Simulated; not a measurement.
Molecule: bis(disilanyl)silane, Si$_{5}$H$_{12}$, net charge 0, singlet state. 
Geometry from a B3LYP-D3(BJ)/def2-TZVP optimisation:
SMILES: [SiH3][SiH2][SiH2][SiH2][SiH3]
```xyz
17

Si     3.0315    -0.6826    -0.5894
Si     2.0446     0.7655     0.9674
Si    -0.1656     1.2060     0.3233
Si    -1.3158    -0.8045    -0.0369
Si    -3.5600    -0.4128    -0.5860
H      4.4636    -0.9164    -0.2817
H      2.9256    -0.1055    -1.9519
H      2.3215    -1.9842    -0.5742
H      2.0388     0.1168     2.3040
H      2.8301     2.0231     1.0658
H     -0.8724     2.0093     1.3542
H     -0.1621     1.9846    -0.9424
H     -1.2332    -1.6428     1.1872
H     -0.6484    -1.5438    -1.1393
H     -4.2255     0.3118     0.5239
H     -3.6340     0.4246    -1.8080
H     -4.2900    -1.6805    -0.8326
```


Property: enthalpy of formation at 298 K (from the atomisation energy, B3LYP-D3(BJ)/def2-TZVP harmonic zero-point and thermal terms from the program, and the atoms' enthalpies of formation in the G2/97 table, which holds older values for B and Si; no spin-orbit terms, and no core term in the frozen-core levels), in kcal/mol. Cores are frozen in the correlated levels unless marked. UHF or UKS for open shells. Spin-orbit coupling is left out. No relativistic terms. The coupled-cluster limit lacks core correlation, which all-electron functionals hold. CBS marks a two-point X^-3 extrapolation of the correlation energy; Hartree-Fock from the larger set.

```tsv
level	program	enthalpy of formation at 298 K (kcal/mol)
HF/6-31G	unnamed code	442.4
HF/aug-cc-pV(T+d)Z	unnamed code	307.1
revPBE/def2-TZVPD	unnamed code	92.0
PBE0/def2-SVP	unnamed code	65.7
wB97M-V/def2-TZVPD	unnamed code	39.7
B2GP-PLYP-D3(BJ)/def2-TZVPD	unnamed code + dftd3	52.9
MP2/6-31G*	unnamed code	199.1
CCSD(T)/6-31G*	unnamed code	183.4
CCSD(T)/cc-pVTZ	unnamed code	71.2
CCSD(T)/CBS(cc-pV(T+d)Z,cc-pV(Q+d)Z)	unnamed code	31.6
```
